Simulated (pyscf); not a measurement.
**Concerted two-bond exchange: H₂B–NH–B(Cl)–Cl (SMILES BNB(Cl)Cl) + H₂ (SMILES [H][H]) → H₂B–NH–B(Cl)–Cl (SMILES BNB(Cl)Cl) + H₂ (SMILES [H][H])**

Gas phase, singlet surface, charge 0. Bonds broken: H5–B7, H8–H9. Bonds formed: H5–H9, B7–H8. Optimised with ωB97X-D3(BJ)/def2-SVP in PySCF.

Transition state (Å):

```xyz
10

N     -1.4204    -0.0348    -0.1374
B     -2.2888    -1.1099    -0.3028
Cl    -1.7141    -2.7333    -0.7029
Cl    -4.0390    -0.8703    -0.1096
H      0.6687     0.2960     0.8412
H     -1.8757     0.8420     0.0943
B      0.0659    -0.0439    -0.2617
H      0.4995     0.8947    -1.0594
H      0.7069     1.0241     0.0047
H      0.7038    -0.9926    -0.6240
```

One imaginary mode, 1090i cm⁻¹; descent along it reached the two sides named.

```tsv
bond	change	reactant side (Å)	saddle	product side
H5–B7	breaks	1.208	1.302	3.9
H8–H9	breaks	0.760	1.092	4.9
H5–H9	forms	4.3	1.110	0.760
B7–H8	forms	3.4	1.306	1.208
```

Electronic energies relative to the separated reactants (kcal/mol):

```
level                   barrier  reaction energy  reverse barrier
----------------------  -------  ---------------  ---------------
ωB97X-D3(BJ)/def2-TZVP     24.8              0.0             24.8
PBE/def2-TZVP              17.0              0.0             17.0
r²SCAN/def2-TZVP           19.7              0.0             19.7
B3LYP-D3(BJ)/def2-TZVP     25.0              0.0             25.0
PBE0-D3(BJ)/def2-TZVP      18.7              0.0             18.7
M06-2X/def2-TZVP           26.7              0.0             26.7
ωB97M-D3(BJ)/def2-TZVP     24.1              0.0             24.1
HF/def2-TZVP               43.2              0.0             43.2
```

With ωB97M-D3(BJ)/def2-TZVP energies and thermal terms (ideal gas, 1 atm, RRHO with modes under 100 cm⁻¹ raised to 100, one conformer, R ln 2 for chiral ones without a mode under 150 cm⁻¹), in kcal/mol:

```csv
T (K),ΔH‡,ΔG‡,ΔH,ΔG
298,26.2,34.5,0.0,0.0
600,25.1,43.5,0.0,0.0
900,24.7,52.7,0.0,0.0
1200,24.7,62.1,0.0,0.0
```

At the saddle there is also a short B–H contact that neither side keeps. One saddle was located; it need not be the lowest between these sides.
